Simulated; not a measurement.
Rock-salt BaSe was calculated with PBEsol (plane waves, PAW).

Settings: plane-wave cutoff 520 eV, 10×10×10 k mesh, Fermi–Dirac smearing 0.01 eV, scalar-relativistic PAW data made under PBE.

Pressure at four volumes; x = ln(V/35.101 Å³). One pressure is withheld.

```tsv
V (Å³/atom)	x	P (GPa)
32.995	-0.0619	?
33.697	-0.0408	1.80
35.101	0.0000	0.00
37.207	0.0583	-2.06
```

### Question
Pass a parabola P(x) through the three rows shown, estimate the bulk modulus and its pressure derivative near zero pressure, and predict the withheld pressure.

### Answer
Slopes between the rows: (0.00 − (1.80))/(0.0000 − (-0.0408)) = -44.12 and (-2.06 − (0.00))/(0.0583 − (0.0000)) = -35.33 GPa. Their difference over the span 0.0991 is c = 8.79/0.0991 = 88.7 GPa, so P(x) = 1.80 + (-44.12)(x − (-0.0408)) + 88.7 (x − (-0.0408))(x − (0.0000)). At the middle row B = −dP/dx = −[-44.12 + 88.7 × 0.0408] = 40.5 GPa, and B′ = dB/dP = 2c/B = 4.4. At x = -0.0619 the parabola gives 2.85 GPa; the run gives 2.86 GPa. The Birch–Murnaghan fit to the energies at all volumes has B0 = 40.3 GPa and B′ = 4.5.

Spin–orbit coupling is not included.
